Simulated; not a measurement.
in.yaml

```yaml
crystal:
  periodic: [false, false, false]
  atoms:
    - {symbol: Ta, position_ang: [0.000000, 0.000000, 0.000000]}
    - {symbol: Cl, position_ang: [0.000000, 0.000000, 2.875200]}
basis:
  gaussian: {orbitals: def2-SVP}
magnetization: {spin_polarized: false, initial_magnetization: 8}
correlation: {method: fic_mrcisd_q, electrons: outside_noble_gas, active_space: {window: {electrons: 10, orbitals: 10}, states: [{multiplicity: 9, irrep: T2g, weights: [1]}]}}
```

```sh
$ dft run in.yaml --threads 1 --pin off --events-out ev --progress --plain --max-ram 2393MiB
```

(1) What does the program do with this input?

Answers

(1) Stopped by an error. The input was made wrong on purpose (irrep not in the group), so the run isn't a sound calculation of what was asked.
```
851 factors; integrals over basis functions are off by at most 1.7e-7 eV
mean field evaluation 1: about -14014.8624 eV, gradient 3.2e1 eV
mean field evaluation 2: about -14014.8722 eV, gradient 3.2e1 eV
mean field evaluation 4: about -14019.6392 eV, gradient 1.4e1 eV
mean field evaluation 8: about -14020.6351 eV, gradient 4.8e-1 eV
mean field evaluation 16: about -14020.6448 eV, gradient 2.1e-4 eV
mean field evaluation 32: about -14020.6448 eV, gradient 1.6e-5 eV
mean field evaluation 64: about -14020.6488 eV, gradient 2.7e-2 eV
mean field evaluation 96: about -14020.6323 eV, gradient 1.5e0 eV
mean field evaluation 128: about -14020.6489 eV, gradient 6.1e-6 eV
mean field evaluation 160: about -14019.4610 eV, gradient 1.1e1 eV
mean field evaluation 192: about -14020.6543 eV, gradient 4.0e-2 eV
mean field evaluation 224: about -14020.6518 eV, gradient 3.9e-1 eV
mean field evaluation 256: about -14020.6515 eV, gradient 3.0e-1 eV
mean field evaluation 288: about -14020.6546 eV, gradient 3.6e-3 eV
mean field evaluation 320: about -14020.6539 eV, gradient 1.1e-1 eV
mean field evaluation 352: about -14020.6546 eV, gradient 2.0e-3 eV
mean field evaluation 384: about -14020.6485 eV, gradient 1.6e-1 eV
mean field evaluation 416: about -14020.5074 eV, gradient 1.3e0 eV
mean field evaluation 448: about -14020.5167 eV, gradient 1.4e0 eV
mean field evaluation 480: about -14020.6545 eV, gradient 2.8e-5 eV
mean field evaluation 512: about -14020.6548 eV, gradient 3.6e-2 eV
mean field evaluation 544: about -14019.6135 eV, gradient 2.6e0 eV
mean field evaluation 576: about -14020.4313 eV, gradient 7.5e-2 eV
mean field evaluation 608: about -14020.5691 eV, gradient 7.7e-1 eV
mean field evaluation 640: about -14020.4427 eV, gradient 2.9e-1 eV
mean field evaluation 672: about -14020.5912 eV, gradient 8.8e-1 eV
mean field evaluation 704: about -14020.6418 eV, gradient 7.3e-1 eV
mean field evaluation 736: about -14020.6547 eV, gradient 2.4e-6 eV
mean field -14020.65465951 eV, -515.2495551959 hartree, gradient 2.4e-6 eV, S^2 20.000000; 34 other end points of the search recorded, 0 dependent functions left out
reference -14020.64886837 eV, -515.2493423756 hartree; 19, 11 occupied and 31, 39 virtual orbitals, 851 factors
Error: the irrep T2g is not accepted for these orbitals, which take A1, B1, B2, A2, or 1 to 4
```

Timing: the run behind this (2 atoms in its input) lasted 19 s of wall time on one thread of Arm Neoverse V2. The host was shared, so the time is rough. The program was a development build.
